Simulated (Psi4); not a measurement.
**BSiH5 (boranylsilane) at TPSSh/def2-TZVP**

Aim: the energy change on altering one bond length of BSiH5 (boranylsilane) at TPSSh/def2-TZVP, from 2 runs. 

The calculation is run with Psi4 1.11.

## (1) Starting point

BSiH5: 7 atoms, total charge 0, spin state singlet. As SMILES, `B[SiH3]`. The coordinates come from a PBE0-D4/def2-TZVP relaxation.

Bond lengths: B1–Si2 2.010 Å, B1–H3 1.196 Å, B1–H4 1.195 Å, Si2–H5 1.492 Å, Si2–H6 1.492 Å, Si2–H7 1.487 Å. Angles: B1–Si2–H5 108.8°, B1–Si2–H6 108.8°, B1–Si2–H7 115.1°, Si2–B1–H3 118.9°, Si2–B1–H4 123.6°, H5–Si2–H6 107.3°, H5–Si2–H7 108.3°, H6–Si2–H7 108.3°, H3–B1–H4 117.5°.

## (2) Energy and gradient at TPSSh/def2-TZVP

job.json

```json
{
  "schema_name": "qcschema_input",
  "schema_version": 1,
  "molecule": {
    "schema_name": "qcschema_molecule",
    "schema_version": 2,
    "symbols": ["B", "Si", "H", "H", "H", "H", "H"],
    "geometry": [-0.08163617, -2.24688436, 0.38607105, 0.1683746, 1.48400193, -0.28062433, -2.12783162, -3.19477099, 0.54820955, 1.71284776, -3.59520395, 0.63381414, -1.16407129, 2.06622654, -2.69701713, -1.17843321, 2.86614761, 1.77558667, 2.78640117, 2.49217081, -0.45258941],
    "molecular_charge": 0,
    "molecular_multiplicity": 1,
    "fix_symmetry": "c1"
  },
  "driver": "gradient",
  "model": {
    "method": "tpssh",
    "basis": "def2-TZVP"
  },
  "keywords": {
    "reference": "rks",
    "puream": true,
    "e_convergence": 1e-09,
    "d_convergence": 1e-08,
    "scf_type": "pk",
    "dft_radial_points": 99,
    "dft_spherical_points": 590,
    "scf_properties": ["DIPOLE", "LOWDIN_CHARGES", "MAYER_INDICES"]
  }
}
```

The run is started by

```bash
$ psi4 --qcschema job.json -n 1 --memory 2200MB
```

stdout, cut to the lines that bear on the results:

```text
[...]
  Running in c1 symmetry.
[...]
  Nuclear repulsion =   47.564448940982651
[...]
  Multiplicity = 1
[...]
  Nalpha       = 12
  Nbeta        = 12
[...]
    Number of basis functions: 98
[...]
   @RKS iter   1:  -317.25262081333813   -5.32100e-01   4.19167e-03 ADIIS/DIIS
[...]
   @RKS iter  10:  -317.34435145097416   -1.93268e-12   2.63941e-09 DIIS
[...]
    Orbital Energies [Eh]
    ---------------------
    Doubly Occupied:
       1A    -65.966877     2A     -6.716934     3A     -5.201262
       4A     -3.548322     5A     -3.548083     6A     -3.547113
       7A     -0.542358     8A     -0.467511     9A     -0.358502
      10A     -0.339072    11A     -0.322798    12A     -0.289317
[...]
  @RKS Final Energy:  -317.34435145097416
   => Energetics <=
    Nuclear Repulsion Energy =             47.5644489409826505
    One-Electron Energy =                -531.5686113803133139
    Two-Electron Energy =                 190.9069023051861507
    DFT Exchange-Correlation Energy =     -24.2470913168296498
    Empirical Dispersion Energy =           0.0000000000000000
    VV10 Nonlocal Energy =                  0.0000000000000000
    Total Energy =                       -317.3443514509742158
[...]
 Multipole Moments:
 ------------------------------------------------------------------------------------
     Multipole            Electronic (a.u.)      Nuclear  (a.u.)        Total (a.u.)
 ------------------------------------------------------------------------------------
 L = 1.  Multiply by 2.5417464519 to convert [e a0] to [Debye]
 Dipole X            :          0.1237894           -0.1158999            0.0078895
 Dipole Y            :         -0.8167570            0.6794414           -0.1373156
 Dipole Z            :          0.1467115           -0.1220477            0.0246638
 Magnitude           :                                                    0.1397359
[...]
  -Total Gradient:
     Atom            X                  Y                   Z
    ------   -----------------  -----------------  -----------------
       1        0.000092651278     0.002134869946    -0.000376063860
       2        0.000052026972    -0.002991987396     0.000566659557
       3       -0.000806046587    -0.000033232683     0.000000706990
       4        0.000774739361    -0.000182904500     0.000033599531
       5       -0.000777470474     0.000128237544    -0.001271283629
       6       -0.000769541236     0.000540865712     0.001116205919
       7        0.001433560481     0.000404042938    -0.000069808339
[...]
```

The result, in JSON:

```text
{
 "driver": "gradient",
 "model": {
  "method": "tpssh",
  "basis": "def2-TZVP"
 },
 "success": true,
 "return_result": [9.265127766807865e-05, 0.002134869946324329, -0.0003760638600525841, 5.2026972085276145e-05, -0.002991987396285936, 0.0005666595574218558, -0.0008060465869638433, -3.3232682672815206e-05, 7.069904508494318e-07, 0.0007747393611702569, -0.00018290450010320647, 3.359953129222423e-05, -0.0007774704741304178, 0.00012823754387828595, -0.0012712836293291285, -0.000769541235792856, 0.0005408657122022847, 0.0011162059191450052, 0.001433560480522067, 0.00040404293836939636, -6.980833923610381e-05],
 "properties": {
  "calcinfo_nbasis": 98,
  "calcinfo_nmo": 98,
  "calcinfo_nalpha": 12,
  "calcinfo_nbeta": 12,
  "calcinfo_natom": 7,
  "nuclear_repulsion_energy": 47.56444894098265,
  "return_energy": -317.34435145097416,
  "return_gradient": [9.265127766807865e-05, 0.002134869946324329, -0.0003760638600525841, 5.2026972085276145e-05, -0.002991987396285936, 0.0005666595574218558, -0.0008060465869638433, -3.3232682672815206e-05, 7.069904508494318e-07, 0.0007747393611702569, -0.00018290450010320647, 3.359953129222423e-05, -0.0007774704741304178, 0.00012823754387828595, -0.0012712836293291285, -0.000769541235792856, 0.0005408657122022847, 0.0011162059191450052, 0.001433560480522067, 0.00040404293836939636, -6.980833923610381e-05],
  "scf_one_electron_energy": -531.5686113803133,
  "scf_two_electron_energy": 190.90690230518615,
  "scf_xc_energy": -24.24709131682965,
  "scf_dipole_moment": [0.007889516809562389, -0.13731564561510168, 0.02466381315634955],
  "scf_total_energy": -317.34435145097416,
  "scf_total_gradient": [9.265127766807865e-05, 0.002134869946324329, -0.0003760638600525841, 5.2026972085276145e-05, -0.002991987396285936, 0.0005666595574218558, -0.0008060465869638433, -3.3232682672815206e-05, 7.069904508494318e-07, 0.0007747393611702569, -0.00018290450010320647, 3.359953129222423e-05, -0.0007774704741304178, 0.00012823754387828595, -0.0012712836293291285, -0.000769541235792856, 0.0005408657122022847, 0.0011162059191450052, 0.001433560480522067, 0.00040404293836939636, -6.980833923610381e-05],
  "scf_iterations": 10
 }
}
```

Run time: 71 s. Hardware: 1 thread of Intel Xeon Platinum 8259CL at 2.50GHz (Skylake/Cascade Lake), shared host; peak memory 1.2 GiB.

## (3) The distorted shape: the energy at TPSSh/def2-TZVP

bh5si.py

```python
import psi4

psi4.set_memory('2200 MB')
psi4.set_num_threads(1)
psi4.set_output_file('run.log', False)

mol = psi4.geometry("""
0 1
B
Si 1 2.009933
H 1 1.19642 2 118.94554
H 1 1.194994 3 117.45115 2 -179.99763
H 2 1.492369 1 108.78924 4 121.71038
H 2 1.492263 5 107.3331 1 -117.54871
H 2 1.7105 6 108.28026 5 116.68504
symmetry c1
no_reorient
no_com
""")

psi4.set_options({
    'basis': 'def2-TZVP',
    'puream': True,
    'e_convergence': 1e-09,
    'd_convergence': 1e-08,
    'scf_type': 'pk',
    'dft_radial_points': 99,
    'dft_spherical_points': 590,
})

energy_value = psi4.energy("tpssh")
print(f'tpssh energy: {energy_value:.10f} Eh')
for k, v in sorted(psi4.core.scalar_variables().items()):
    print(f'{k:45s} {v:18.10f}')
```

The run is started by

```bash
$ python bh5si.py
```

run.log, cut to the lines that bear on the results:

```text
[...]
  Running in c1 symmetry.
[...]
  Nuclear repulsion =   46.820992871839437
[...]
  Multiplicity = 1
[...]
  Nalpha       = 12
  Nbeta        = 12
[...]
    Number of basis functions: 98
[...]
   @RKS iter   1:  -317.23937728148888   -5.63516e-01   4.16450e-03 DIIS/ADIIS
[...]
   @RKS iter  10:  -317.33188685206198   -5.74119e-12   3.39278e-09 DIIS
[...]
    Orbital Energies [Eh]
    ---------------------
    Doubly Occupied:
       1A    -65.982541     2A     -6.720506     3A     -5.213681
       4A     -3.561053     5A     -3.560600     6A     -3.559571
       7A     -0.540698     8A     -0.465706     9A     -0.355967
      10A     -0.342687    11A     -0.310047    12A     -0.290920
[...]
  @RKS Final Energy:  -317.33188685206198
   => Energetics <=
    Nuclear Repulsion Energy =             46.8209928718394366
    One-Electron Energy =                -529.9746266394683971
    Two-Electron Energy =                 190.0245692120857655
    DFT Exchange-Correlation Energy =     -24.2028222965188284
    Empirical Dispersion Energy =           0.0000000000000000
    VV10 Nonlocal Energy =                  0.0000000000000000
    Total Energy =                       -317.3318868520620413
[...]
 Multipole Moments:
 ------------------------------------------------------------------------------------
     Multipole            Electronic (a.u.)      Nuclear  (a.u.)        Total (a.u.)
 ------------------------------------------------------------------------------------
 L = 1.  Multiply by 2.5417464519 to convert [e a0] to [Debye]
 Dipole X            :         -0.0002280            0.0001183           -0.0001098
 Dipole Y            :          0.1144692           -0.0109578            0.1035114
 Dipole Z            :         -0.9739052            0.7618233           -0.2120819
 Magnitude           :                                                    0.2359944
[...]
```

Standard output:

```text
tpssh energy: -317.3318868521 Eh
CURRENT ENERGY                                   -317.3318868521
CURRENT REFERENCE ENERGY                         -317.3318868521
DD SOLVATION ENERGY                                 0.0000000000
DFT FUNCTIONAL TOTAL ENERGY                      -317.3318868521
DFT TOTAL ENERGY                                 -317.3318868521
DFT VV10 ENERGY                                     0.0000000000
DFT XC ENERGY                                     -24.2028222965
GRID ELECTRONS ALPHA                               12.0000000441
GRID ELECTRONS BETA                                12.0000000441
GRID ELECTRONS TOTAL                               24.0000000883
NUCLEAR REPULSION ENERGY                           46.8209928718
ONE-ELECTRON ENERGY                              -529.9746266395
PCM POLARIZATION ENERGY                             0.0000000000
PE ENERGY                                           0.0000000000
SCF ITERATION ENERGY                             -317.3318868521
SCF ITERATIONS                                     10.0000000000
SCF TOTAL ENERGY                                 -317.3318868521
TWO-ELECTRON ENERGY                               190.0245692121
XC GRID RADIAL POINTS                              99.0000000000
XC GRID SPHERICAL POINTS                          590.0000000000
XC GRID TOTAL POINTS                           391487.0000000000
```

It took 58 s on 1 thread of Intel Xeon Platinum 8259CL at 2.50GHz (Skylake/Cascade Lake), shared host; peak memory 1.2 GiB.

## (4) Summary of results

At TPSSh/def2-TZVP:

```
                                                          quantity          value
                                         first shape: total energy  -317.34435 Eh
                                        first shape: dipole moment         0.36 D
                                          first shape: HOMO energy       -7.87 eV
                                          first shape: LUMO energy       -2.85 eV
                                        first shape: HOMO–LUMO gap        5.02 eV
                             first shape: largest force on an atom     0.157 eV/Å
                                     distorted shape: total energy  -317.33189 Eh
                                    distorted shape: dipole moment         0.60 D
                                      distorted shape: HOMO energy       -7.92 eV
                                      distorted shape: LUMO energy       -2.92 eV
                                    distorted shape: HOMO–LUMO gap        4.99 eV
energy change with the Si2–H7 bond stretched from 1.487 to 1.711 Å       0.339 eV
```

With the Si2–H7 bond stretched from 1.487 to 1.711 Å the energy rises by 0.34 eV (7.8 kcal/mol). The first shape isn't relaxed at this level, so the change isn't measured from a minimum.
